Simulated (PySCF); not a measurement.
One molecule, many functionals

Species: C4H5NO.
SMILES: `C[C@@]1(C#N)CO1`

Linear-response calculations in the def2-SVPD basis (PySCF; singlets by full response, triplets Tamm–Dancoff, core orbitals frozen in the response; HF means time-dependent Hartree–Fock). 'Strongest' is the level of largest summed f among the singlets computed (10 roots, of which the last may lack a degenerate partner); it can jump between rows when another state enters that window. S1 is the lowest singlet of each run and needn't be the same state throughout; f(S1) is that of one state. Geometry: PBE0-D3(BJ)/def2-SVP; no solvent, vibrations or thermal averaging.

```tsv
functional	kind	S1 (eV)	f(S1)	strongest (eV)	T1 (eV)	HOMO (eV)	gap (eV)	ionisation energy, ΔSCF (eV)
LDA	LDA	6.06	0.008	7.41	5.70	-7.34	5.88	10.89
PBE	GGA	6.17	0.008	7.68	5.72	-7.20	6.01	10.67
B3LYP	global hybrid, 20% exact exchange	6.98	0.011	8.58	5.95	-8.61	8.25	11.04
PBE0	global hybrid, 25% exact exchange	7.15	0.013	8.75	5.92	-8.88	8.80	11.06
BHandHLYP	global hybrid, 50% exact exchange	7.16	0.005	9.25	5.86	-10.30	11.18	11.14
CAM-B3LYP	range-separated hybrid	7.25	0.010	8.97	6.01	-10.33	11.35	11.27
wB97X-D	range-separated hybrid	7.28	0.011	8.99	6.09	-10.80	12.55	11.21
LC-wPBE	range-separated hybrid	7.40	0.007	9.52	6.01	-11.67	13.78	11.41
HF	Hartree–Fock	6.73	0.001	10.36	5.25	-12.17	14.48	not settled
```

S1 runs from 6.06 eV (LDA) to 7.40 eV (LC-wPBE), a spread of 1.34 eV, while the orbital gap spreads over 8.6 eV. −ε(HOMO) comes closest to its own ΔSCF ionisation energy with LC-wPBE (+0.25 eV) and misses most with LDA (-3.55 eV). 'Not settled' means that the ion's SCF failed to converge or may have ended in another state than the lowest.

Run times: 9 timed runs behind this (inputs of 11 atoms) needed 23 s to 2.6 min of wall time each (median 1.7 min), on one thread (processor not recorded). For example: TDDFT HF/def2-SVPD, 23 s; TDDFT LDA/def2-SVPD, 90 s; TDDFT wB97X-D/def2-SVPD, 97 s; TDDFT CAM-B3LYP/def2-SVPD, 1.9 min; TDDFT PBE0/def2-SVPD, 2 min; TDDFT BHandHLYP/def2-SVPD, 2.6 min. This isn't a like-for-like benchmark.
